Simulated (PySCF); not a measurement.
Match the calculated data to a structure.

All candidates are C3H7N.

* Dipole: 1.21 D [PBE0/pcSseg-1]
* Couplings: largest of the computed one-bond spin–spin couplings (means over like bonds): 13C–1H +176.4, 13C–1H +164.7 (×2), 13C–1H +163.8 (×2), 15N–1H -67.4 (×2), 13C–13C +16.4 (×2), 13C–13C +12.9, 15N–13C -5.5 Hz [B3LYP/pcJ-1, spin–dipole term left out for some pairs]
* 1H NMR: chemical shifts (computed TMS as zero) by class: 2.20 (1 H), 0.50 (2 H), 0.34 (2 H), -0.03 (2 H) ppm [GIAO PBE0/pcSseg-1]
* 13C NMR: chemical shifts (computed TMS as zero) by class: 29.9 (1 C), 9.3 (2 C) ppm [GIAO PBE0/pcSseg-1]
* NMR, other nuclei: isotropic shieldings of nuclei other than C and H, by class: 221 (1 N) ppm [GIAO PBE0/pcSseg-1]
* Rotational structure: rotational constants A, B, C: 16.483, 6.624, 5.813 GHz [GFN2-xTB]

The electronic properties come from PySCF, for the isolated species, density fitting. Levels stand in brackets. Isolated species at its GFN2-xTB geometry (one conformer only). NMR classes are plain means over equivalent atoms (diastereotopic ones count apart unless rotation or inversion swaps them), as if these changed places fast.

Question: Which candidate is it?
A. `C/C=N\C`
B. `NC1CC1`
C. `CC(C)=N`
D. `C1CNC1`
E. `[H]/N=C\CC`

Answer: B. It is `NC1CC1`. Numbering: `[NH2:1][CH:2]1[CH2:3][CH2:4]1`. Its formula, C3H7N, gives 1 degree of unsaturation: 1 ring and 0 π bonds in the structure found. 3 carbons fall into 2 classes; from least to most shielded: ring sp3 carbon bound to nitrogen [C2] (29.9 ppm), three-membered-ring carbon [C3/C4] (9.3 ppm, 2 C, up to 3.9 ppm apart in this geometry). Hydrogen classes from least to most shielded: 1 H on an sp3 carbon bound to nitrogen, C2 (2.20 ppm), 2 H on 2 three-membered-ring carbons, C3/C4 (0.50 ppm), 2 H on a primary amine nitrogen, N1 (0.34 ppm, a mean of values up to 1.4 ppm apart in this geometry), 2 H on 2 three-membered-ring carbons, C3/C4 (-0.03 ppm). The other shieldings belong to: 221 ppm, primary amine nitrogen [N1]. The couplings run between: +176.4 Hz, sp3 carbon bound to nitrogen [C2] and its hydrogen; +164.7 Hz, three-membered-ring carbon [C3] and its hydrogen (with 1 like pair); +163.8 Hz, three-membered-ring carbon [C3] and its hydrogen (with 1 like pair); -67.4 Hz, primary amine nitrogen [N1] and its hydrogen (with 1 like pair); +16.4 Hz, sp3 carbon bound to nitrogen [C2] and three-membered-ring carbon [C3] (with 1 like pair); +12.9 Hz, three-membered-ring carbon [C3] and three-membered-ring carbon [C4]; -5.5 Hz, primary amine nitrogen [N1] and sp3 carbon bound to nitrogen [C2]. By its constants the optimised geometry is an asymmetric top.

The others, at the same levels:
- `C/C=N\C` fails: it has 3 carbon classes against 2; its computed 13C shifts are 162.4 (1 C), 40.4 (1 C), 15.1 (1 C) ppm, 1H shifts are 7.81 (1 H), 3.62 (3 H), 1.80 (3 H) ppm and rotational constant A is 17.866 GHz (against 16.483 GHz).
- `CC(C)=N` fails: it has 3 carbon classes against 2; its computed 13C shifts are 177.5 (1 C), 31.5 (1 C), 29.5 (1 C) ppm, 1H shifts are 10.25 (1 H), 2.01 (3 H), 1.89 (3 H) ppm and rotational constant A is 9.821 GHz (against 16.483 GHz).
- `C1CNC1` fails: its computed 13C shifts are 50.6 (2 C), 21.4 (1 C) ppm, 1H shifts are 3.83 (4 H), 2.27 (2 H), 0.35 (1 H) ppm and rotational constant A is 11.639 GHz (against 16.483 GHz).
- `[H]/N=C\CC` fails: it has 3 carbon classes against 2; its computed 13C shifts are 178.7 (1 C), 40.4 (1 C), 12.6 (1 C) ppm, 1H shifts are 10.66 (1 H), 7.73 (1 H), 2.00 (2 H), 1.14 (3 H) ppm and rotational constant A is 25.495 GHz (against 16.483 GHz).

Each candidate is one conformer, not necessarily the lowest. The conformers computed, where there is a choice (atom-mapped SMILES and torsion angles):
- `[NH2:1][CH:2]1[CH2:3][CH2:4]1`: H–N1–C2–C3 35°, H–N1–C2–C3 155°
- `[H]/[N:4]=[CH:3]\[CH2:2][CH3:1]`: C1–C2–C3–N4 131°

Timing: 10 timed runs behind this (inputs of 11 atoms) took 5.2 to 21 s of wall time each (median 8.4 s), on one thread (processor not recorded). Among them: PBE0/pcSseg-1 NMR shielding (5 runs), 5.2 to 13 s each; B3LYP/pcJ-1 indirect spin-spin coupling, 21 s. Each time covers all that its run computed.
